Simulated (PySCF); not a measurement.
Structure with atom numbers: `[CH3:1][N:2]([CH3:3])[c:4]1[cH:5][cH:6][cH:7][cH:8][cH:9]1`; H(Xn) means a hydrogen on atom n.

GIAO PBE0/pcSseg-1 shifts (PySCF 2.14.0 with density-fitted response routines, gas phase, non-relativistic, equivalent atoms averaged), each against references optimised in the same way as the molecule (TMS, NH3).

On the GFN2-xTB geometry: C4 153.0, C6/C8 134.8, C7 121.1, C5/C9 114.9, C1/C3 42.6, N2 66.6, H(C6)/H(C8) 7.52, H(C7) 6.97, H(C5)/H(C9) 6.69, H(C1)/H(C3) 3.05 ppm.

What changes on the PBE0-D3(BJ)/def2-SVP geometry?

Results:


```tsv
atoms	δ (ppm)	change
C4	151.5	-1.5
C6/C8	134.7	-0.1
C7	120.5	-0.6
C5/C9	114.2	-0.7
C1/C3	40.7	-1.9
N2	64.9	-1.7
H(C6)/H(C8)	7.32	-0.20
H(C7)	6.80	-0.17
H(C5)/H(C9)	6.48	-0.21
H(C1)/H(C3)	2.90	-0.15
```

Bonds between heavy atoms that differ most (equivalent bonds averaged): C4–C5 1.402 → 1.412 Å, C6–C7 1.384 → 1.394 Å, C5–C6 1.381 → 1.391 Å, C1–N2 1.444 → 1.437 Å. Mean change of bonds to hydrogen: C–H +0.011 Å.

Time and hardware: of two timed runs behind this (PBE0/pcSseg-1 NMR shielding; inputs of 20 atoms), the shorter took 32 s of wall time and the longer 55 s, on one thread (processor not recorded).
